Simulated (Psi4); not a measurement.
# UM06-2X/aug-cc-pVDZ run of C3H2Cl (SMILES [C]#CCCl)

Aim: the vertical electron affinity of C3H2Cl at UM06-2X/aug-cc-pVDZ, from 2 runs. 

The calculation is run with Psi4 1.11.

6 further runs of the same task are left out: 3 that didn't finish, 3 set aside as unsound or not needed.

### 1 The structure to begin with

C3H2Cl: 6 atoms, total charge 0, spin state doublet. SMILES: `[C]#CCCl`. Geometry: relaxed at GFN2-xTB.

Bond lengths: C1–C2 1.195 Å, C2–C3 1.457 Å, C3–Cl4 1.787 Å, C3–H5 1.090 Å, C3–H6 1.091 Å. Angles: C1–C2–C3 179.8°, C2–C3–Cl4 110.4°, C2–C3–H5 109.8°, C2–C3–H6 109.8°, Cl4–C3–H5 107.7°, Cl4–C3–H6 107.7°, H5–C3–H6 111.5°.

### 2 A single-point energy at UM06-2X/aug-cc-pVDZ

File c3h2cl.inp:

```
memory 1600 MB

molecule {
  0 2
  C      0.391180    -1.983240     0.859950
  C      0.233200    -0.883450     0.419560
  C      0.036110     0.456440    -0.117120
  Cl    -1.459270     0.522380    -1.092610
  H      0.869110     0.717930    -0.770460
  H     -0.070340     1.169950     0.700670
  symmetry c1
}

set globals {
  basis                aug-cc-pVDZ
  reference            uks
  puream               true
  e_convergence        1e-09
  d_convergence        1e-08
  scf_type             pk
  dft_radial_points    99
  dft_spherical_points 590
  maxiter              200
}

energy('m06-2x')
print_variables()
```

Launch:

```sh
$ psi4 -n 1 c3h2cl.inp c3h2cl.out
```

c3h2cl.out:

```text
[...]
  Running in c1 symmetry.
[...]
  Nuclear repulsion =  120.077678045200457
[...]
  Multiplicity = 2
[...]
  Nalpha       = 19
  Nbeta        = 18
[...]
    Number of basis functions: 114
[...]
   @UKS iter   1:  -574.96496759564798   -5.98873e-02   6.40907e-03 DIIS/ADIIS
[...]
   @UKS iter  24:  -575.45872493856132   -8.26162e-10   5.95800e-09 DIIS
[...]
   @S^2 Observed:                7.524150257E-01
[...]
    Orbital Energies [Eh]
    ---------------------
    Alpha Occupied:
       1A   -102.685574     2A    -10.670540     3A    -10.614624
       4A    -10.587682     5A     -9.830640     6A     -7.552365
       7A     -7.544917     8A     -7.544900     9A     -1.007872
      10A     -0.927043    11A     -0.823790    12A     -0.615676
      13A     -0.594287    14A     -0.531128    15A     -0.420554
      16A     -0.406846    17A     -0.388078    18A     -0.383473
      19A     -0.363914
    Alpha Virtual:
      20A     -0.015483    21A      0.000370    22A      0.007947
      23A      0.031055    24A      0.038940    25A      0.048975
[...]
  @UKS Final Energy:  -575.45872493856132
   => Energetics <=
    Nuclear Repulsion Energy =            120.0776780452004573
    One-Electron Energy =               -1027.1033251279750402
    Two-Electron Energy =                 353.0603362356147841
    DFT Exchange-Correlation Energy =     -21.4934140914013483
    Empirical Dispersion Energy =           0.0000000000000000
    VV10 Nonlocal Energy =                  0.0000000000000000
    Total Energy =                       -575.4587249385610903
[...]
 Multipole Moments:
 ------------------------------------------------------------------------------------
     Multipole            Electronic (a.u.)      Nuclear  (a.u.)        Total (a.u.)
 ------------------------------------------------------------------------------------
 L = 1.  Multiply by 2.5417464519 to convert [e a0] to [Debye]
 Dipole X            :         -2.3091018            2.6407672            0.3316654
 Dipole Y            :         -0.0533310            1.4067032            1.3533722
 Dipole Z            :         -1.4585230            1.2546313           -0.2038917
 Magnitude           :                                                    1.4082578
[...]
```

Wall time 2.4 min (1 thread of Intel Xeon Platinum 8488C (Sapphire Rapids), shared host); peak memory 0.76 GiB.

### 3 The singlet anion: energy and gradient at M06-2X/aug-cc-pVDZ

File run_ase.py:

```python
import numpy as np
from ase.calculators.psi4 import Psi4
from ase import Atoms

atoms = Atoms(['C', 'C', 'C', 'Cl', 'H', 'H'], positions=[
    [0.391180, -1.983240, 0.859950],
    [0.233200, -0.883450, 0.419560],
    [0.036110, 0.456440, -0.117120],
    [-1.459270, 0.522380, -1.092610],
    [0.869110, 0.717930, -0.770460],
    [-0.070340, 1.169950, 0.700670],
])
calc = Psi4(atoms=atoms, method='m06-2x', basis='aug-cc-pVDZ', memory='1600MB', num_threads=1, charge=-1, multiplicity=1, label='psi4-calc')
calc.psi4.set_options({'puream': True, 'e_convergence': 1e-09, 'd_convergence': 1e-08, 'scf_type': 'pk', 'dft_radial_points': 99, 'dft_spherical_points': 590})
atoms.calc = calc

forces = atoms.get_forces()
print(f'energy: {atoms.get_potential_energy():.6f} eV')
print('forces / eV A^-1')
print(np.round(forces, 5))
```

Launch:

```sh
$ python run_ase.py
```

psi4-calc.dat:

```text
[...]
  Running in c1 symmetry.
[...]
  Nuclear repulsion =  120.077678045200457
[...]
  Multiplicity = 1
[...]
  Nalpha       = 19
  Nbeta        = 19
[...]
    Number of basis functions: 114
[...]
   @RKS iter   1:  -575.27375599157392   -3.68676e-01   5.92438e-03 DIIS/ADIIS
[...]
   @RKS iter  13:  -575.59430219351157   -1.29603e-11   7.48855e-09 DIIS
[...]
    Orbital Energies [Eh]
    ---------------------
    Doubly Occupied:
       1A   -102.502742     2A    -10.457886     3A    -10.291811
       4A    -10.284687     5A     -9.648364     6A     -7.369457
       7A     -7.363175     8A     -7.363094     9A     -0.805060
      10A     -0.650431    11A     -0.560912    12A     -0.376872
      13A     -0.374027    14A     -0.332113    15A     -0.215474
      16A     -0.214751    17A     -0.100853    18A     -0.096688
      19A     -0.089146
[...]
  @RKS Final Energy:  -575.59430219351157
   => Energetics <=
    Nuclear Repulsion Energy =            120.0776780452004573
    One-Electron Energy =               -1035.5294989211079155
    Two-Electron Energy =                 361.4940325658494089
    DFT Exchange-Correlation Energy =     -21.6365138834534214
    Empirical Dispersion Energy =           0.0000000000000000
    VV10 Nonlocal Energy =                  0.0000000000000000
    Total Energy =                       -575.5943021935114530
[...]
 Multipole Moments:
 ------------------------------------------------------------------------------------
     Multipole            Electronic (a.u.)      Nuclear  (a.u.)        Total (a.u.)
 ------------------------------------------------------------------------------------
 L = 1.  Multiply by 2.5417464519 to convert [e a0] to [Debye]
 Dipole X            :         -3.5623006            2.6407672           -0.9215333
 Dipole Y            :          1.5779197            1.4067032            2.9846229
 Dipole Z            :         -2.7605936            1.2546313           -1.5059623
 Magnitude           :                                                    3.4677255
[...]
  -Total Gradient:
     Atom            X                  Y                   Z
    ------   -----------------  -----------------  -----------------
       1       -0.015462904705     0.099512168863    -0.040548599838
       2        0.011906441897    -0.098622070932     0.037900842812
       3       -0.018155836737     0.022518387319    -0.018400608303
       4        0.018888035855    -0.009167306535     0.014863456157
       5        0.000681278307    -0.006826127236     0.004178494807
       6        0.002092065601    -0.007417329005     0.001974691112
[...]
```

On the terminal:

```text
energy: -15662.718750 eV
forces / eV A^-1
[[ 0.79513 -5.11712  2.08509]
 [-0.61225  5.07135 -1.94894]
 [ 0.93361 -1.15794  0.9462 ]
 [-0.97126  0.4714  -0.76431]
 [-0.03503  0.35101 -0.21487]
 [-0.10758  0.38141 -0.10154]]
```

Run time: 87 s. Hardware: 1 thread of Intel Xeon Platinum 8488C (Sapphire Rapids), shared host; peak memory 0.8 GiB.

### 4 Outcome

At UM06-2X/aug-cc-pVDZ:

```
                                                            quantity          value
                                        doublet C3H2Cl: total energy  -575.45872 Eh
                                       doublet C3H2Cl: dipole moment         3.58 D
                  doublet C3H2Cl: HOMO energy (highest over α and β)       -9.51 eV
                   doublet C3H2Cl: LUMO energy (lowest over α and β)       -4.61 eV
                                                doublet C3H2Cl: ⟨S²⟩          0.752
                                         singlet anion: total energy  -575.59430 Eh
                                          singlet anion: HOMO energy       -2.43 eV
                                          singlet anion: LUMO energy        2.88 eV
singlet anion: HOMO–LUMO gap (to an unbound level, set by the basis)        5.31 eV
                             singlet anion: largest force on an atom     5.583 eV/Å
                   vertical electron affinity (to the singlet anion)       3.689 eV
```

What this shows: At fixed nuclei the extra electron is bound by 3.69 eV (85 kcal/mol).
